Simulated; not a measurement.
Input:

Input:
```yaml
crystal:
  periodic: [false, false, false]
  atoms:
    - {symbol: Sn, position_ang: [0.00000000, 0.00000000, 0.00000000]}
basis:
  gaussian:
    orbitals: def2-SVP
magnetization: {spin_polarized: true, initial_magnetization: 2}
correlation: {method: ccsdt_q, electrons: outside_noble_gas}
scf: {lower_state_search: full}
```

What final total energy does it print?

-213.38510 Eh (CCSDT(Q)/def2-SVP). The basis has 26 functions.
